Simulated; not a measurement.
Species: C4H3FN2 (charge 0, singlet). SMILES: Fc1cnccn1
Coordinates optimised at B3LYP-D3(BJ)/def2-TZVP:
```
C
N 1 1.3041
C 2 1.3369 1 115.83
F 1 1.3372 2 117.13 3 180.00
H 3 1.0834 2 117.00 1 -180.00
C 3 1.3864 5 121.48 2 180.00
N 6 1.3356 3 121.57 5 -180.00
C 7 1.3247 6 117.19 3 0.00
H 6 1.0830 7 117.28 8 -180.00
H 8 1.0831 7 118.92 6 180.00
```
Unstable Hartree-Fock reference: Fc1cnccn1.

Wanted: enthalpy of formation at 298 K (from the atomisation energy, B3LYP-D3(BJ)/def2-TZVP harmonic zero-point and thermal terms from the program, and the atoms' enthalpies of formation in the G2/97 table; no spin-orbit terms, and no core term in the frozen-core levels), in kcal/mol. Correlated levels leave the core frozen unless marked. Open shells are spin-unrestricted. No spin-orbit coupling. No relativistic terms. The coupled-cluster limit lacks core correlation, which all-electron functionals hold. Basis-set limits of correlation are two-point, X^-3; Hartree-Fock from the larger set. The bracket is a focal-point correction in the basis named.

```
level                                                                 program  enthalpy of formation at 298 K (kcal/mol)  minus last row
-------------------------------------------------------------  --------------  -----------------------------------------  --------------
BLYP-D3(BJ)/def2-TZVPD                                        unnamed + dftd3                                      -23.7           -25.8
B2PLYP-D3(BJ)/def2-TZVPD                                      unnamed + dftd3                                       -0.8            -2.9
MP2/aug-cc-pVQZ                                                       unnamed                                      -31.6           -33.7
CCSD/6-31G*                                                           unnamed                                      113.4           111.3
CCSD/aug-cc-pVTZ                                                      unnamed                                       61.9            59.8
CCSD(T)/6-31G                                                         unnamed                                      197.4           195.3
RI-MP2/CBS(cc-pVTZ,cc-pVQZ)+[CCSD(T)-MP2]/cc-pVTZ                     unnamed                                        2.3             0.2
RI-MP2/CBS(aug-cc-pVTZ,aug-cc-pVQZ)+[CCSD(T)-MP2]/aug-cc-pVQZ         unnamed                                        2.1             0.0
RI-MP2/CBS(cc-pVTZ,cc-pVQZ)+[CCSD(T)-MP2]/cc-pVQZ                     unnamed                                        2.8             0.7
CCSD(T)/CBS(aug-cc-pVTZ,aug-cc-pVQZ)                                  unnamed                                        2.1             0.0
```
